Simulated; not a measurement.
Input:

Input:
```yaml
crystal:
  periodic: [false, false, false]
  atoms:
    - {symbol: N, position_ang: [-0.00830295, -0.00857741, 1.41153999]}
    - {symbol: C, position_ang: [0.00810884, 0.00837688, -1.37854107]}
    - {symbol: C, position_ang: [-0.00946765, 1.13487320, 0.72647824]}
    - {symbol: C, position_ang: [0.00100216, -1.14361852, 0.71269428]}
    - {symbol: C, position_ang: [0.00942122, -1.18916620, -0.67673701]}
    - {symbol: C, position_ang: [-0.00154475, 1.19730303, -0.66229982]}
    - {symbol: H, position_ang: [0.01447612, 0.01495463, -2.46100794]}
    - {symbol: H, position_ang: [-0.01710307, 2.04593336, 1.31559467]}
    - {symbol: H, position_ang: [0.00177208, -2.06177112, 1.29074470]}
    - {symbol: H, position_ang: [0.01679961, -2.14109152, -1.19083558]}
    - {symbol: H, position_ang: [-0.00294306, 2.15540611, -1.16484348]}
basis:
  gaussian:
    orbitals: def2-TZVPD
hamiltonian:
  xc: {name: wB97M-V}
magnetization: {spin_polarized: true, initial_magnetization: 2}
```

Q: Predict the final energy.

A: -248.11264 Eh (wB97M-V/def2-TZVPD). The basis has 267 functions.

This state (charge 0, triplet) is run at the relaxed geometry of the species with charge 0 and multiplicity 1, and is a spin state other than that species' own.
